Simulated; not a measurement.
C5H10O can be A, `CCCCC=O`, or B, `C=COC(C)C`.

Calculated with an electronic-structure code (gas phase, PBE0-D4/def2-TZVP geometries, no zero-point term in ΔE). CCSD(T)/CBS adds triple-zeta CCSD(T) − MP2 to the extrapolated MP2 energy (def2 sets, frozen cores). DFT in def2-TZVPP. B3LYP here is the variant with VWN-RPA as its local correlation; programs differ in this. One conformer a species, not always the lowest.

(1) Which isomer does CCSD(T)/CBS put lower? Give the gap. (Best estimate.)

(2) Give E(B) − E(A) in kcal/mol with B3LYP, PBE0-D4, B2PLYP, PBE-D4, MP2/def2-TZVPP, CCSD(T)/def2-TZVPP, B3LYP-D4. (An estimate is asked.)

Largest T1 diagnostic: 0.012.

## Answers

(1) The program gave: A, by 12.6 kcal/mol.

(2) The calculation gave: B3LYP 12.2, PBE0-D4 13.2, B2PLYP 12.9, PBE-D4 12.6, MP2/def2-TZVPP 14.0, CCSD(T)/def2-TZVPP 13.2, B3LYP-D4 12.0. None reverses the order clearly.

Wall-clock time of a run on species here: PBE0-D4/def2-TZVP vibrational analysis, 2.5 min. It ran on one NVIDIA H100 GPU, with 2 threads of AMD EPYC 7R13. Shared host and GPU; development build.
